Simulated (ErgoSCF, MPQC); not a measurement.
# A workflow on LiO (lithium oxide)

We compute a series of 9 runs (UCAM-B3LYP/def2-TZVP, UHF/cc-pVDZ) of LiO (lithium oxide). The setting varied is the angular grid order, opt conv. 

The results are computed with ErgoSCF 3.8, MPQC 2.3.1.

8 further runs of the same task are left out: 5 that didn't finish, 3 set aside as unsound or not needed.

## (1) The system as given

LiO has 2 atoms, charge 0, and is taken as a doublet. SMILES: `[Li][O]`. Geometry: a GFN2-xTB relaxation, a rough one for these elements and not checked as a minimum.

Bond lengths: Li1–O2 1.566 Å.

## (2) The energy at UCAM-B3LYP/def2-TZVP (angmin 6) (run 1)

File job.ego:

```
# LiO
set_nthreads(1)
molecule_inline Angstrom
Li 0.000000 0.000000 0.000000
O  0.000000 0.000000 1.565800
EOF
scf.max_number_of_iterations = 70
tmpdir = "."
basis = "def2-TZVP"
scf.output_mulliken_pop = 1
scf.use_diagonalization = 1
scf.convergence_threshold = 1e-06
charge = 0
XC.angmin = 6
spin_polarization = 1
XC.angint = 17
run "Camb3lyp"
```

The basis set def2-TZVP is read from a file made from the Basis Set Exchange's data (not shown).

The run is started by

```console
$ ergo < job.ego
```

The program printed:

```text
INMA ERGO version 3.8
[... 75 lines left out ...]
INSC nuclearEnergy, energy_2el, energy = 8.111031, 40.285759, -82.655531
[... 75 lines left out ...]
INSC nuclearEnergy, energy_2el, energy = 8.111031, 39.889306, -82.675956
[... 74 lines left out ...]
INSC nuclearEnergy, energy_2el, energy = 8.111031, 39.889301, -82.675956
[... 44 lines left out ...]
INSC SCF: dipole_moment_z [atomic units] =      -2.38532180
[... 6 lines left out ...]
INSC Sum of Mulliken atomic spin densities:       1.0000000
```

The script printed:

```text
Inline main molecule with 2 atoms.
```

Wall time 20 s (1 thread of Arm Neoverse V2, shared host); peak memory 0.26 GiB.

The iterations ended before the threshold was met.

## (3) A single-point energy at UCAM-B3LYP/def2-TZVP (angmin 6) (run 2)

Changes to job.ego since step 2:

```diff
@@ -15,3 +15,3 @@
 spin_polarization = 1
-XC.angint = 17
+XC.angint = 23
 run "Camb3lyp"
```

The basis set def2-TZVP is read from a file made from the Basis Set Exchange's data (not shown).

The run is started by

```console
$ ergo < job.ego
```

The program printed:

```text
[...]
INSC SCF_general constructor, number of basis functions: 45
[...]
INSC Energy   1 =        -18.48905329945
[...]
INDE E_LUMO =         -0.02835496146
[...]
INSC Energy  15 =        -82.67623517209  ( diff     -0.000000000087354 )
[...]
RESC CONVERGED after  15 iterations.
RESC FINAL ENERGY:        -82.67623517209
RESC FINAL <S2> =          0.75313247164
[...]
INSC SCF: dipole_moment_x [atomic units] =      -0.00000000
INSC SCF: dipole_moment_y [atomic units] =      -0.00000000
INSC SCF: dipole_moment_z [atomic units] =      -2.38573882
[...]
```

Wall time 4.8 s (1 thread of Arm Neoverse V2, shared host); peak memory 0.26 GiB.

Run 3 isn't shown in full; the table further down has it.

## (4) A single-point energy at UCAM-B3LYP/def2-TZVP (angmin 6) (run 4)

Changes to job.ego since step 3:

```diff
@@ -15,3 +15,3 @@
 spin_polarization = 1
-XC.angint = 23
+XC.angint = 41
 run "Camb3lyp"
```

The basis set def2-TZVP is read from a file made from the Basis Set Exchange's data (not shown).

The run is started by

```console
$ ergo < job.ego
```

The program printed:

```text
[...]
INSC SCF_general constructor, number of basis functions: 45
[...]
INSC Energy   1 =        -18.48916871045
[...]
INDE E_LUMO =         -0.02835601199
[...]
INSC Energy  15 =        -82.67629209629  ( diff     -0.000000000077407 )
[...]
RESC CONVERGED after  15 iterations.
RESC FINAL ENERGY:        -82.67629209629
RESC FINAL <S2> =          0.75313238657
[...]
INSC SCF: dipole_moment_x [atomic units] =       0.00000000
INSC SCF: dipole_moment_y [atomic units] =      -0.00000000
INSC SCF: dipole_moment_z [atomic units] =      -2.38572521
[...]
```

Wall time 5.7 s (1 thread of Arm Neoverse V2, shared host); peak memory 0.26 GiB.

Runs 5 to 8 aren't shown in full; the table further down has their settings and results.

## (5) A geometry optimisation at UHF/cc-pVDZ (hessian update BFGS) (run 9)

File input.in:

```
molecule<Molecule>: (
  symmetry = c1
  unit = bohr
  { atoms geometry } = {
    Li [ 0.00000000     0.00000000     0.00000000 ]
    O  [ 0.00000000     0.00000000     2.95893317 ]
  }
)
basis<GaussianBasisSet>: (
  name = "cc-pVDZ"
  molecule = $:molecule
  basisdir = "."
  puream = yes
)
mpqc: (
  checkpoint = no
  savestate = no
  restart = no
  do_energy = yes
  do_gradient = no
  optimize = yes
  coor<CartMolecularCoor>: (
    molecule = $:molecule
  )
  mole<UHF>: (
    molecule = $:molecule
    basis = $:basis
    total_charge = 0
    multiplicity = 2
    memory = 1000000000
    print_evals = yes
    print_npa = yes
    maxiter = 70
    guess_wavefunction<UHF>: (
      molecule = $:molecule
      total_charge = 0
      multiplicity = 2
      memory = 1000000000
      value_accuracy = 1e-3
      basis<GaussianBasisSet>: (
        name = "STO-3G"
        molecule = $:molecule
      )
    )
    coor = $..:coor
  )
  opt<QNewtonOpt>: (
    function = $..:mole
    max_iterations = 40
    update<BFGSUpdate>: ()
    convergence<MolEnergyConvergence>: (
      cartesian = yes
      energy = $..:..:mole
      max_grad = 1e-05
      max_disp = 1e-05
      graddisp = 1e-05
    )
  )
)
```

The basis set cc-pVDZ is read from a file made from the Basis Set Exchange's data (not shown).

The run is started by

```console
$ mpqc -o input.out input.in
```

The program printed:

```text
MPQC: Massively Parallel Quantum Chemistry
[...]
      USCF::init: total charge = 0
[...]
      iter     1 energy =  -79.4784122540 delta = 5.68571e-01
[...]
    symmetry = c1
[...]
  <S^2>      = 0.760053
  total scf energy =  -82.2719689762
[...]
  Total Gradient:
       1  Li   0.0000000000   0.0000000000   0.0000021583
       2   O  -0.0000000000  -0.0000000000  -0.0000021583
  Max Gradient     :   0.0000021583   0.0000100000  yes
  Max Displacement :   0.0000068191   0.0000100000  yes
  Gradient*Displace:   0.0000000000   0.0000100000  yes
[...]
  Value of the MolecularEnergy:  -82.2719689762
[...]
      nbasis = 28
[...]
    nalpha = 6
    nbeta = 5
[...]
```

It took 1.2 s on 1 thread of Arm Neoverse V2, shared host.

The path in brief:

```tsv
step	energy from the first frame kept (eV)	largest force (eV/Å)
0	0.0000	0.8620
1	-0.0022	0.8119
2	-0.0203	0.0810
3	-0.0205	0.0088
4	-0.0205	0.0001
```

After the run. Bond lengths: Li1–O2 1.615 Å.

## (6) All runs side by side

```tsv
run	level	angular grid order	opt conv	energy (Eh)	wall time
1	UCAM-B3LYP/def2-TZVP (angmin 6)	17	–	not converged	20 s
2	UCAM-B3LYP/def2-TZVP (angmin 6)	23	–	-82.676235	4.8 s
3	UCAM-B3LYP/def2-TZVP (angmin 6)	29	–	-82.676287	4.8 s
4	UCAM-B3LYP/def2-TZVP (angmin 6)	41	–	-82.676292	5.7 s
5	UCAM-B3LYP/def2-TZVP (angmin 6)	53	–	-82.676292	6.6 s
6	UHF/cc-pVDZ (hessian update BFGS)	–	0.001	-82.271969	0.9 s
7	UHF/cc-pVDZ (hessian update BFGS)	–	0.0003	-82.271969	1.2 s
8	UHF/cc-pVDZ (hessian update BFGS)	–	0.0001	-82.271969	1.2 s
9	UHF/cc-pVDZ (hessian update BFGS)	–	1e-05	-82.271969	1.2 s
```

Convergence of the total energy of doublet LiO with the angular grid order, against the last point:

```tsv
angular grid order	from the last (mEh)	wall time
23	+0.057	4.8 s
29	+0.005	4.8 s
41	-0.000	5.7 s
53	+0.000	6.6 s
```

Convergence of the dipole moment of doublet LiO with the angular grid order, against the last point:

```tsv
angular grid order	from the last (D)	wall time
23	+0.0000	4.8 s
29	-0.0000	4.8 s
41	+0.0000	5.7 s
53	+0.0000	6.6 s
```

## (7) Results

```
                                   quantity         value
run 9, UHF/cc-pVDZ: total energy at the end  -82.27197 Eh
            run 9, UHF/cc-pVDZ: bond length       1.615 Å
                   run 9, UHF/cc-pVDZ: ⟨S²⟩         0.760
```

For the total energy of doublet LiO to stay within 0.01 mEh of the last point, 29 is the first point of the series from which all later ones do (4.8 s against 6.6 s). All runs together took 46 s, the longest 20 s. 1 of the 9 runs did not end normally.
